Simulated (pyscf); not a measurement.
**Four-centre exchange: H₂C=CH–SiH₃ + hydrogen (H₂) → H₂C=CH–SiH₃ + hydrogen (H₂)**

Gas phase, singlet surface, charge 0. Bonds broken: Si3–H10, H7–H11. Bonds formed: Si3–H7, H10–H11. Single points on ωB97X-D3(BJ)/def2-SVP structures (PySCF, gas phase).

Transition state (Å):

```xyz
11

C     -2.8574     0.0455    -0.2551
C     -1.8372     0.8517     0.0640
Si    -0.0685     0.2475    -0.1088
H     -3.9056     0.3592    -0.1770
H     -2.6799    -0.9757    -0.6172
H     -2.0434     1.8613     0.4445
H      1.2185    -0.6031     0.7401
H     -0.3264    -1.0800    -0.7877
H      0.8609     1.0827    -0.9098
H      0.2996     1.1544     1.3543
H      0.8701     0.2337     1.2526
```

One imaginary mode, 1766i cm⁻¹; descent along it reached the two sides named.

| bond | change | reactant side (Å) | saddle | product side |
|---|---|---|---|---|
| Si3–H10 | breaks | 1.494 | 1.760 | 3.5 |
| H7–H11 | breaks | 0.760 | 1.041 | 2.9 |
| Si3–H7 | forms | 3.3 | 1.761 | 1.494 |
| H10–H11 | forms | 2.9 | 1.088 | 0.760 |

Electronic energies relative to the separated reactants (kcal/mol):

```tsv
level	barrier	reaction energy	reverse barrier
ωB97X-D3(BJ)/def2-TZVP	66.3	0.0	66.3
PBE/def2-TZVP	58.6	0.0	58.6
r²SCAN/def2-TZVP	61.3	0.0	61.3
B3LYP-D3(BJ)/def2-TZVP	65.1	0.0	65.1
PBE0-D3(BJ)/def2-TZVP	60.9	0.0	60.9
M06-2X/def2-TZVP	68.2	0.0	68.2
ωB97M-D3(BJ)/def2-TZVP	65.3	0.0	65.3
HF/def2-TZVP	81.8	0.0	81.8
```

With ωB97M-D3(BJ)/def2-TZVP energies and thermal terms (ideal gas, 1 atm, RRHO with modes under 100 cm⁻¹ raised to 100, one conformer, R ln 2 for chiral ones without a mode under 150 cm⁻¹), in kcal/mol:

```json
[
 {"T (K)": "298", "ΔH‡": "65.6", "ΔG‡": "74.3", "ΔH": "0.0", "ΔG": "0.0"},
 {"T (K)": "600", "ΔH‡": "64.7", "ΔG‡": "83.5", "ΔH": "0.0", "ΔG": "0.0"},
 {"T (K)": "900", "ΔH‡": "64.5", "ΔG‡": "93.0", "ΔH": "0.0", "ΔG": "0.0"},
 {"T (K)": "1200", "ΔH‡": "64.7", "ΔG‡": "102.4", "ΔH": "0.0", "ΔG": "0.0"}
]
```

At the saddle there is also a short H–Si contact that neither side keeps. The same reactants have a lower exit, to H₃C–CH=SiH₂ + H₂ (barrier +52.6 kcal/mol at ωB97M-D3(BJ)/def2-TZVP, against +65.3 kcal/mol here). One saddle was located; it need not be the lowest between these sides.
